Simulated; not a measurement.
System: rock-salt SrSe. Method: LC-ωPBE (plane waves, PAW).

The input as run:

Input:
```yaml
crystal:
  lattice:
    - [0.0, 3.0700910336, 3.0700910336]
    - [3.0700910336, 0.0, 3.0700910336]
    - [3.0700910336, 3.0700910336, 0.0]
  atoms:
    - { symbol: Sr, position: [0.0, 0.0, 0.0] }
    - { symbol: Se, position: [0.5, 0.5, 0.5] }
basis:
  ecutwfc: 460
  ecutrho_ratio: 4
  xc_grid: 2
kpoints:
  mp_grid: { grid: [8, 8, 8] }
hamiltonian:
  xc: lc_wpbe
  dispersion: none
  pseudopotentials: { kind: paw }
scf:
  occupations: { method: fermi_dirac, width: 0.01 }
  convergence: { dr2_threshold: 0.0000000002 }
output:
  forces: true
  stress: true
  eigenvalues: true
```

Question: How many irreducible k-points, plane waves at Γ does the program set up, and what pressure does the run end with?

Answer: 29 irreducible k-points, 1291 plane waves at Γ; P = 2.65 GPa, so the cell is compressed on average and its volume would grow at this level.

The run printed, among other lines:

```
WARN output.stress: scf.exx.energy_threshold = 1e-6 eV is looser than the 2e-8 eV advised for a stress under a hybrid functional (1e-8 eV for each atom of the …
Crystal: 2 atoms, lattice volume = 57.874 Å³
Basis set: ecut = 460 eV, 1291 PW (Γ), exchange–correlation on 64×64×64 points (8 copies of the dense FFT grid, shifted against one another)
Bands: 17, of which v1, the nominal top of the filled ones, is band 13 counted from 1 (12 counted from 0)
Symmetry: 48 space group operations
Space group: Fm-3m (ITA 225), of the structure as read, at distance tolerance 3.9e-5 Å
k-points: 29 of 512
SCF iter   1: F=—  HF=-9017.396830 eV  |F-HF|=—  |Δ(HF+E_count)|=         —  Δρ=6.48e-4  dr2=4.35e-4
SCF iter   2: F=-9017.397187 eV  HF=-9017.397193 eV  |F-HF|=6.08e-6  |Δ(HF+E_count)|=   3.64e-4  Δρ=2.61e-4  dr2=2.88e-5
Crystal: 2 atoms, lattice volume = 57.874 Å³
Initial density: handed on by an earlier stage of this run
Functional: x = pbe(κ = 0.804, μ = 0.2195149727645171) + 1 (exact − pbe) at long range (ω = 0.7558904498503081 Å⁻¹), c = pbe(β = 0.06672455060314922)
  ...
Crystal: 2 atoms, lattice volume = 57.874 Å³
SCF 3 converged in 6 iterations: F = -9019.184647 eV  dr2 = 1.26e-10
Crystal: 2 atoms, lattice volume = 57.874 Å³
SCF iter   2: F=—  HF=-9019.184648 eV  |F-HF|=—  |Δ(HF+E_count)|=   9.88e-9  Δρ=1.21e-6  dr2=6.13e-10
SCF iter   3: F=-9019.184648 eV  HF=-9019.184648 eV  |F-HF|=0.00e0  |Δ(HF+E_count)|=  3.71e-10  Δρ=3.65e-7  dr2=4.08e-11
SCF 4 converged in 3 iterations: F = -9019.184648 eV  dr2 = 4.08e-11
Free energy (F): -9019.184648 eV
Internal energy: -9019.184648 eV  (E = F + TS)
E sigma→0 (E₀):  -9019.184648 eV
Fermi energy:    7.751883 eV
--- Forces (eV/Å), atoms counted from 1 ---
  atom   1  Sr    -0.00000000     0.00000000    -0.00000000
  atom   2  Se    -0.00000000    -0.00000000    -0.00000000
--- Stress (GPa, compression-positive) ---
        2.650034       0.000000      -0.000000
       -0.000000       2.650034      -0.000000
       -0.000000      -0.000000       2.650034
  P = ⅓ Tr σ = 2.6500 GPa (26.500 kbar)
```

The cell is one volume of an energy–volume scan, off the minimum.

The PAW data were made under PBE.

Cost on a shared machine: around 4 core-minutes (rough).

The program is an electronic-structure code.
